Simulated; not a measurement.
Input:

Input:
```yaml
crystal:
  periodic: [false, false, false]
  atoms:
    - {symbol: C, position_ang: [-0.52121597, 0.09785177, 0.02418323]}
    - {symbol: O, position_ang: [0.77519218, -0.14553262, -0.03596714]}
    - {symbol: H, position_ang: [-1.01292923, 0.00621803, 1.05553155]}
    - {symbol: H, position_ang: [-0.86240922, 1.14299440, -0.30004212]}
    - {symbol: H, position_ang: [-1.19890323, -0.57206207, -0.61285166]}
basis:
  gaussian:
    orbitals: aug-cc-pVDZ
total_charge: -1
magnetization: {spin_polarized: false}
correlation: {method: ccsd_t, electrons: outside_noble_gas}
output: {forces: true}
```

**Question.** What final total energy does it print?

**Answer.** -114.83465 Eh (CCSD(T)/aug-cc-pVDZ). The basis has 73 functions.
